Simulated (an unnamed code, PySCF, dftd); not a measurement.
Species: C₄H₅, charge 0, doublet. C4H5 (SMILES [CH]1C=CC1, doublet).
B3LYP-D3(BJ)/def2-TZVP minimum from the unnamed code:
```
C
H 1 1.0930
H 1 1.0930 2 108.95
C 1 1.5309 2 115.73 3 -132.45
H 4 1.0791 1 133.51 2 64.61
C 4 1.3938 5 135.05 1 180.00
H 6 1.0818 4 133.11 5 0.00
C 6 1.3938 7 133.11 4 -180.00
H 8 1.0791 6 135.05 7 0.00
```
Charge 0, spin multiplicity 2.

Wanted: enthalpy of formation at 298 K (by atomisation, with ideal-gas terms from PySCF's Hessian at B3LYP-D3(BJ)/def2-TZVP and the atoms' measured values of the G2/97 table; no spin-orbit terms), in kJ/mol. Open shells are spin-unrestricted; no spin-orbit coupling. Cores are frozen in correlated methods. No relativity. Double hybrids freeze cores in their MP2 part. For partners of very few electrons the exact lower level stands in for a higher one. The UHF reference of C4H5 ([CH]1C=CC1, doublet) is spin-contaminated (<S^2> up to 0.21 over the pure value in the sets run).

```csv
level,program,enthalpy of formation at 298 K (kJ/mol)
PBE0-D3(BJ)/def2-TZVPD,unnamed code + dftd3,259.0
r2SCANh-D4/def2-TZVPD,unnamed code + dftd4,311.1
B2PLYP/def2-TZVPD,unnamed code,368.1
CCSD(T)/cc-pVDZ,unnamed code,609.2
CCSDT(Q)/cc-pVDZ,unnamed code,604.9
```
